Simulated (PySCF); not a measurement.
Screening by computed properties: pick the candidate that meets the target.

Species are written as SMILES; each is one conformer at its optimised geometry, gas phase, non-relativistic unless stated. Electronic properties by PySCF.

Dipoles, sizes and rotational constants follow the conformer. The torsions of the flexible species, by atom-mapped SMILES:
- `[CH2:1]=[CH:2][CH2:3][NH:4][NH:5][CH:6]1[CH2:7][CH2:8]1`: C1–C2–C3–N4 7°, C2–C3–N4–N5 -171°, C3–N4–N5–C6 -87°, N4–N5–C6–C7 -146°
- `[CH3:1]/[CH:2]=[N:3]\[N:4]([CH3:5])[CH:6]1[CH2:7][CH2:8]1`: C2–N3–N4–C5 166°, N3–N4–C6–C7 -162°
- `[O:1]=[S:2](=[O:3])([Cl:4])[c:5]1[cH:6][cH:7][cH:8][c:9]([Cl:10])[cH:11]1`: O1–S2–C5–C6 160°
- `[CH3:1][CH2:2][NH:3][CH2:4][CH2:5][CH2:6][C:7]#[N:8]`: C1–C2–N3–C4 177°, C2–N3–C4–C5 174°, N3–C4–C5–C6 -62°, C4–C5–C6–C7 -70°
- `[N:1]#[C:2][CH2:3][CH2:4][Cl:5]`: C2–C3–C4–Cl5 180°
- `[CH3:1][O:2][c:3]1[cH:4][n:5][cH:6][nH:7]1`: C1–O2–C3–C4 0°

**Question.** Wanted: HOMO–LUMO gap above 8 eV (PBE0/pcSseg-1) and dipole moment below 3.9 D (PBE0/pcSseg-1), at GFN2-xTB geometries. Which candidate meets both?
A. `C/C=N\N(C)C1CC1`
B. `C(Cl)C#C`
C. `O=S(=O)(Cl)c1cccc(Cl)c1`
D. `C[C@@H](Cl)C#N`
E. `CCNCCCC#N`
F. `C=CCNNC1CC1`
G. `O=[S@@]1CCC2=CC=CC=C21`

**Answer.** D. Computed values:
| species | HOMO–LUMO gap | dipole moment |
| --- | --- | --- |
| O=[S@@]1CCC2=CC=CC=C21 | 5.70 eV | 4.06 D |
| O=S(=O)(Cl)c1cccc(Cl)c1 | 5.81 eV | 4.50 D |
| C/C=N\N(C)C1CC1 | 6.41 eV | 1.99 D |
| C=CCNNC1CC1 | 7.13 eV | 1.65 D |
| CCNCCCC#N | 7.60 eV | 4.65 D |
| C(Cl)C#C | 7.81 eV | 1.83 D |
| C[C@@H](Cl)C#N | 8.33 eV | 3.69 D |

**Question.** Wanted: smallest rotational constant above 2.5 GHz (GFN2-xTB) and HOMO energy below -8.2 eV (PBE0/pcSseg-1), at GFN2-xTB geometries. Which candidate meets both?
A. `C=CCNNC1CC1`
B. `C[C@@H](Cl)C#N`
C. `C#CCCl`
D. `N#CCCCl`
E. `C/C=N\N(C)C1CC1`
F. `O=S(=O)(Cl)c1cccc(Cl)c1`
G. `COc1cnc[nH]1`

**Answer.** C. Computed values:
| species | smallest rotational constant | HOMO energy |
| --- | --- | --- |
| O=S(=O)(Cl)c1cccc(Cl)c1 | 0.389 GHz | -8.08 eV |
| C=CCNNC1CC1 | 0.825 GHz | -6.49 eV |
| C/C=N\N(C)C1CC1 | 1.174 GHz | -5.75 eV |
| N#CCCCl | 1.468 GHz | -9.05 eV |
| COc1cnc[nH]1 | 1.662 GHz | -6.05 eV |
| C[C@@H](Cl)C#N | 2.196 GHz | -9.19 eV |
| C#CCCl | 2.849 GHz | -8.24 eV |

Cost: 9 timed runs behind this (PBE0/pcSseg-1 NMR shielding; inputs of 7 to 20 atoms) needed 3.9 to 56 s of wall time each (median 33 s), on one thread of various Arm Neoverse and Intel Xeon processors (where recorded). Some hosts were shared with other jobs.
